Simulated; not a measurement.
in.yaml

```yaml
crystal:
  periodic: [false, false, false]
  atoms:
    - {symbol: Zr, position_ang: [-0.007538, 0.000000, 0.000000]}
    - {symbol: H, position_ang: [0.341107, 0.000000, -1.937684]}
    - {symbol: H, position_ang: [0.341107, 0.000000, 1.937684]}
basis:
  gaussian: {orbitals: def2-SVP, fitting: {mean_field: def2-universal-jkfit}}
magnetization: {spin_polarized: false, initial_magnetization: 4}
correlation: {method: sc_nevpt2, electrons: valence, active_space: {window: {electrons: 4, orbitals: 5}}}
output: {forces: true}
```

```sh
$ dft run in.yaml --threads 1 --pin off --events-out ev --progress --plain --max-ram 2393MiB
```

The program prints:

```
291 factors; integrals over basis functions are off by at most 3.6e-1 eV
mean field evaluation 1: about -1290.4697 eV, gradient 6.7e0 eV
mean field evaluation 2: about -1290.9470 eV, gradient 4.2e0 eV
mean field evaluation 4: about -1291.0312 eV, gradient 3.0e-1 eV
mean field evaluation 8: about -1291.0326 eV, gradient 2.2e-2 eV
mean field evaluation 16: about -1291.0327 eV, gradient 1.0e-3 eV
mean field evaluation 32: about -1291.0327 eV, gradient 2.0e-5 eV
mean field evaluation 64: about -1291.4190 eV, gradient 3.2e-6 eV
mean field evaluation 96: about -1292.0381 eV, gradient 1.3e-1 eV
mean field evaluation 128: about -1292.0324 eV, gradient 5.4e-2 eV
mean field evaluation 160: about -1292.0059 eV, gradient 3.7e0 eV
mean field evaluation 192: about -1291.1154 eV, gradient 6.5e-1 eV
mean field evaluation 224: about -1291.9144 eV, gradient 2.4e0 eV
mean field evaluation 256: about -1292.0436 eV, gradient 2.9e-2 eV
mean field evaluation 288: about -1291.5061 eV, gradient 2.7e-5 eV
mean field -1292.04499614 eV, -47.4817778287 hartree, gradient 7.9e-6 eV, S^2 6.000000; 31 other end points of the search recorded, 0 dependent functions left out
reference -1291.50803477 eV, -47.4620448620 hartree; 9, 5 occupied and 32, 36 virtual orbitals, 291 factors
state -1292.04499614 eV, -47.4817778287 hartree
state -1292.04499614 eV, -47.4817778287 hartree; corrected -1296.99734369 eV, -47.6637732444 hartree
WARN: 1 active orbitals are nearly empty or full. The corrections depend on them more than the energy does, and are more stable in an active space without them
the calculation of the forces begins
Error: an active orbital is full or empty, and SC-NEVPT2 has no forces then: leave it out of the active space
```

The run gave no result to rely on (stopped by an error).

Ran on 1 thread of Intel Xeon 6975P-C, shared host: 6.5 s wall, 0.14 GiB peak host memory.
